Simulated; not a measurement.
The input, for the program:

```yaml
crystal:
  periodic: [false, false, false]
  atoms:
    - {symbol: B, position_ang: [0.000000, 0.000000, 0.000000]}
    - {symbol: B, position_ang: [0.000000, 0.000000, 4.336000]}
basis:
  gaussian: {orbitals: def2-TZVP}
magnetization: {spin_polarized: false}
correlation: {method: qcisd_t, electrons: valence}
output: {forces: true}
```

```sh
$ dft run in.yaml --threads 1 --pin off --events-out ev --progress --plain --max-ram 2393MiB
```

Q: One thing in this input was set wrong on purpose, beside settings that are merely unusual. What is the gravest fault, and what does the program do?

A: A method name that the input doesn't accept. How the run ends: refused.
```
Error: YAML parse error: error: line 9 column 23: unknown variant `qcisd_t`, expected one of mp2, rpa, ccsd, ccsd_t, bccd, bccd_t, ccsdt, ccsdt_q, ccsdt_q_b, ccsdtq, fci, sc_nevpt2, fic_nevpt4_sd, fic_mrcisd_q, fic_mrcisd_q_relaxed
  --> <input>:9:23
   |
 7 |   gaussian: {orbitals: def2-TZVP}
 8 | magnetization: {spin_polarized: false}
 9 | correlation: {method: qcisd_t, electrons: valence}
   |                       ^ unknown variant `qcisd_t`, expected one of mp2, rpa, ccsd, ccsd_t, bccd, bccd_t, ccsdt, ccsdt_q, ccsdt_q_b, ccsdtq, fci, sc_nevpt2, fic_nevpt4_sd, fic_mrcisd_q, fic_mrcisd_q_relaxed
10 | output: {forces: true}
   |
```

The CCSD(T)/def2-TZVP run behind this (2 atoms in its input) lasted 0.03 s of wall time on one thread of AMD EPYC 7B13. The host was shared, so the time is rough. The program was a development build.
